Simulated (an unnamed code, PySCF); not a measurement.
System: C4H9N, charge 0, multiplicity 1. 
Geometry from a B3LYP-D3(BJ)/def2-TZVP (unnamed code) optimisation:
```
C
H 1 1.0993
N 1 1.4551 2 113.56
H 3 1.0149 1 110.51 2 58.97
H 3 1.0149 4 106.76 1 120.23
C 1 1.5449 2 109.58 3 132.19
H 6 1.0901 1 117.93 2 -29.91
H 6 1.0907 7 109.38 1 126.45
C 1 1.5449 2 109.58 3 -132.19
H 9 1.0901 1 117.93 2 29.91
H 9 1.0907 10 109.38 1 -126.45
C 9 1.5490 10 118.20 11 -129.09
H 12 1.0889 9 117.43 10 99.85
H 12 1.0904 13 108.60 9 128.33
```
Charge 0, spin multiplicity 1.


Property: enthalpy of formation at 298 K (from the atomisation energy, B3LYP-D3(BJ)/def2-TZVP harmonic zero-point and thermal terms from PySCF, and the atoms' enthalpies of formation in the G2/97 table; no spin-orbit terms, and no core term in the frozen-core levels), in kJ/mol. Correlated levels leave the core frozen unless marked. Open shells are spin-unrestricted. No spin-orbit coupling. Non-relativistic. The coupled-cluster limit lacks core correlation, which all-electron functionals hold. CBS(X,Y): correlation extrapolated as X^-3; Hartree-Fock from the larger set. [CCSD(T)-MP2]/basis is that difference in the basis named.

```
level                                                                 program  enthalpy of formation at 298 K (kJ/mol)
-------------------------------------------------------------  --------------  ---------------------------------------
HF/6-31G*                                                             unnamed                                   1555.4
HF/cc-pVTZ                                                            unnamed                                   1538.1
HF/cc-pVQZ                                                            unnamed                                   1530.2
revPBE/def2-TZVPD                                                     unnamed                                    134.2
r2SCAN-D3(BJ)/def2-TZVPD                                      unnamed + dftd3                                     55.0
PBE0/def2-SVP                                                         unnamed                                    -29.2
PBE0/def2-TZVPD                                                       unnamed                                     22.3
r2SCANh-D4/def2-TZVPD                                         unnamed + dftd4                                     79.8
r2SCAN0-D4/def2-TZVPD                                         unnamed + dftd4                                    113.4
LC-wPBE-D3(BJ)/def2-TZVPD                                     unnamed + dftd3                                     13.7
LC-wPBE-D4/def2-TZVPD                                         unnamed + dftd4                                     10.1
wB97M-V/def2-TZVPD                                                    unnamed                                     34.0
B2GP-PLYP-D4/def2-TZVPD                                       unnamed + dftd4                                    124.7
B2GP-PLYP/def2-TZVPD                                                  unnamed                                    135.0
B2PLYP/def2-TZVPD                                                     unnamed                                    123.0
RI-MP2/aug-cc-pVQZ                                                    unnamed                                     30.8
CCSD/aug-cc-pVDZ                                                      unnamed                                    467.1
CCSD/CBS(cc-pVTZ,cc-pVQZ)                                             unnamed                                    141.6
CCSD(T)/6-31G*                                                        unnamed                                    548.5
RI-MP2/CBS(aug-cc-pVTZ,aug-cc-pVQZ)+[CCSD(T)-MP2]/aug-cc-pVDZ         unnamed                                     59.4
CCSD(T)/CBS(aug-cc-pVTZ,aug-cc-pVQZ)                                  unnamed                                     59.0
```
